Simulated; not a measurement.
**Strength of the C–H bond: C2H2F2 → C2HF2 + H**

Species: C2H2F2 (vinylidene fluoride) `C=C(F)F`, singlet; C2HF2 `[CH]=C(F)F`, doublet; H atom, doublet. 

Shapes, held fixed at every level: PBE0-D4/def2-TZVP. Programs: an electronic-structure code. The zero-point and thermal change to 298 K, harmonic and unscaled (PBE0-D4/def2-TZVP), is -28.9 kJ/mol.

(1) Estimate ΔH(298 K) of this reaction.

Answers

(1) B2PLYP/def2-TZVPP gives ΔH(298 K) = +487.0 kJ/mol; the levels span +377.6 to +494.0. The median of the levels is +480.6. Hartree–Fock misses the correlation of the pair that is broken and comes out low. No measured value is set beside it here. Spin contamination: C2HF2 (⟨S²⟩ up to 0.90). Open shells run unrestricted unless RO is named. Core time is wall time times threads, on shared x86 and Arm servers, and rough.

```csv
level,kind,ΔH(298 K) (kJ/mol),core time (sum over the molecules)
HF/def2-SVP,Hartree–Fock,+378.5,–
HF/def2-TZVPP,Hartree–Fock,+377.6,–
PBE-D4/def2-TZVPP,GGA,+476.4,11 s
BHLYP-D4/def2-TZVPP,global hybrid,+482.9,13 s
PBE0-D4/def2-TZVPP,global hybrid,+478.2,12 s
wB97M-V/def2-TZVPP,range-separated hybrid,+494.0,34 s
wB97X-V/def2-TZVPP,range-separated hybrid,+491.7,26 s
B2PLYP/def2-TZVPP,double hybrid,+487.0,18 s
```

Run times: 26 timed runs behind this (inputs of 5 to 11 atoms) took 1.9 s to 2.2 min of wall time each (median 5.1 s), on 2 to 4 threads of Intel Xeon Platinum 8488C (where recorded). Some hosts were shared, and the program was a development build.
